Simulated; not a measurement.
Molecule: CH$_{2}$N (charge 0, doublet). It need not be the lowest isomer of its formula. 
Coordinates optimised at B3LYP-D3(BJ)/def2-TZVP:
```
C
N 1 1.2376
H 1 1.0983 2 121.58
H 1 1.0983 3 116.84 2 -180.00
```
Charge 0, spin multiplicity 2.

Basis-set convergence of Hartree-Fock and CCSD(T) correlation energies (hartree) with the program. Valence correlation only, unless marked. Open shells are spin-unrestricted. No spin-orbit coupling. No relativistic terms.

The UHF reference is spin-contaminated (<S^2> 0.18 over the pure value in the largest basis). 

```csv
basis,functions,E(HF),"E(corr, CCSD(T))"
def2-SVP,38,-93.35826,-0.29204
def2-TZVPP,90,-93.46945,-0.35575
def2-QZVPP,174,-93.47356,-0.37590
```

Extrapolating the two largest sets (X = 3 and 4) as X^-3: E(corr) = (64·(-0.37590) - 27·(-0.35575))/37 = -0.3906 Eh, an estimate of the basis-set limit. The largest set recovers 96.2 % of it, the smallest 74.8 %.
